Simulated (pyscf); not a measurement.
5 gas-phase steps of one pattern: substitution at C on the doublet surface, C–H broken and C–Mg or C–Zn formed. Optimised with ωB97X-D3(BJ)/def2-SVP in PySCF. Electronic energies in kJ/mol, from the separated reactants; ΔE‡ at ωB97M-D3(BJ)/def2-TZVP, beside the barrier at r²SCAN/def2-TZVP on the same structures. Rows were drawn at random from the steps of this pattern with a verified saddle, stable references and no exit in the data more than 5 kcal/mol lower.

```tsv
row	step	ΔE‡(r²SCAN)	ΔE‡
1	CH₄ + [HO–Zn]• → H₃C–Zn–OH + H•	189.0	?
2	CH₄ + [Cl–Zn]• → H₃C–Zn–Cl + H•	189.5	218.2
3	[H₃C–Zn]• + CH₄ → H₃C–Zn–CH₃ + H•	200.8	227.5
4	H₃C–Cl + [Cl–Zn]• -> Cl–CH₂–Zn–Cl + H•	224.1	255.5
5	[H₃C–Mg]• + CH₄ → H₃C–Mg–CH₃ + H•	219.7	237.1
```

### Question
From a straight line through the complete rows, estimate the missing barrier and say how far the line can be trusted.

### Answer
Over the 4 complete rows the means are +208.5 (ΔE‡(r²SCAN)) and 234.6 (ΔE‡); least squares gives b = 0.91 and a = 44.8 kJ/mol, with residuals of 5.1 kJ/mol (root mean square; largest 7.6, row 5). For row 1: 44.8 + 0.91 × (+189.0) = 216.8 kJ/mol, an extrapolation. The computed barrier is 217.0 kJ/mol, 0.2 over the line. The scatter is well below the spread of the barriers, so the line follows the trend, but four rows fix it only loosely: a miss of several kJ/mol would have been no surprise, and the close hit is partly luck. Each barrier is that of the saddle found. The term symbol of open-shell Cl–Zn was not checked; spin-orbit terms are left out. Elements up to Kr have no core potential and no relativistic terms here.
